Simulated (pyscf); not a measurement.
F–C•(SiH₃)–O–SiH₃ (SMILES F[C]([SiH3])O[SiH3]) + HF (SMILES F) -> F–C(F)(SiH₃)–O–SiH₃ (SMILES FC(F)([SiH3])O[SiH3]) + H• (SMILES [H]) (atom transfer; doublet surface; F–H broken, C–F formed). Single points on ωB97X-D3(BJ)/def2-SVP structures (PySCF, gas phase). Energies in kcal/mol from the separated reactants.

```tsv
level	barrier	reaction energy
ωB97X-D3(BJ)/def2-TZVP	52.0	+20.7
r²SCAN/def2-TZVP	40.1	+22.0
PBE0-D3(BJ)/def2-TZVP	45.9	+21.0
M06-2X/def2-TZVP	[?]	[?]
ωB97M-D3(BJ)/def2-TZVP	[?]	+21.0
HF/def2-TZVP	70.8	+19.4
```

Question: Fill in the missing entries.

Answer: 
- M06-2X/def2-TZVP, barrier: 50.2
- M06-2X/def2-TZVP, reaction energy: +19.6
- ωB97M-D3(BJ)/def2-TZVP, barrier: 49.8

The functionals in the table span 11.9 kcal/mol in this barrier, from r²SCAN to ωB97X-D3(BJ). On the reactant side the descent ends in a complex (not fully relaxed), 5.9 kcal/mol under the separated species and 58.0 kcal/mol under the saddle at ωB97X-D3(BJ)/def2-TZVP. F–C•(SiH₃)–O–SiH₃ lies 32.9 kcal/mol over its isomer F–CH•–SiH₂–O–SiH₃ (electronic energy, ωB97M-D3(BJ)). F–C(F)(SiH₃)–O–SiH₃ lies 79.3 kcal/mol over its isomer F–CH₂–SiH₂–O–SiH₂–F (electronic energy, ωB97M-D3(BJ)). One saddle was located; it need not be the lowest between these sides. The angle at the transferred F is 172°.
